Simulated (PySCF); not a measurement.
Gas-phase acidity (ΔG): calculation against experiment

Level of theory: ωB97X-D3(BJ)/ma-def2-TZVP single points in PySCF, grid level 2; every species was optimised with PBE0-D3(BJ)/ma-def2-SVP. The prefix ma- adds one diffuse s and one diffuse p function on all atoms but H. Zero-point and thermal terms (298.15 K, 1 bar) come from unscaled PBE0-D3(BJ)/ma-def2-SVP harmonic frequencies, with soft modes damped to free rotors in the entropy.

```jsonl
{"molecule": "phosphoric acid, O=P(O)(O)O (H3O4P)", "computed / kJ/mol": "1352", "measured / kJ/mol": "1351", "difference": "1"}
{"molecule": "CCC(=O)O (C3H6O2)", "computed / kJ/mol": "1425", "measured / kJ/mol": "1424", "difference": "1"}
{"molecule": "phosphanylidenephosphane, P=P (H2P2)", "computed / kJ/mol": "1453", "measured / kJ/mol": "1456", "difference": "-3"}
{"molecule": "hydrogen fluoride, F (HF)", "computed / kJ/mol": "1519", "measured / kJ/mol": "1530", "difference": "-11"}
{"molecule": "2-methoxyethanol, COCCO (C3H8O2)", "computed / kJ/mol": "1553", "measured / kJ/mol": "1535", "difference": "18"}
{"molecule": "ammonia, N (NH3)", "computed / kJ/mol": "1671", "measured / kJ/mol": "1657", "difference": "14"}
{"molecule": "ethylene, C=C (C2H4)", "computed / kJ/mol": "1682", "measured / kJ/mol": "1669", "difference": "13"}
```

Measured values: NIST Chemistry WebBook, evaluated or the median of agreeing entries. Evaluated proton affinities, basicities and acidities carry uncertainties of about 8 kJ/mol, some more. Mean signed difference 4.8 kJ/mol, mean absolute 8.6 kJ/mol, over these rows.

What do calculation and experiment give for acetylene, `C#C` (C2H2)?

Computed 1551 kJ/mol, measured 1550 kJ/mol.

Cost: 8 timed runs behind this (inputs of 2 to 13 atoms) took 2.8 s to 27 min of wall time each (median 34 s), on one thread of various Arm Neoverse and Intel Xeon processors. The hosts were shared, so the times are rough.
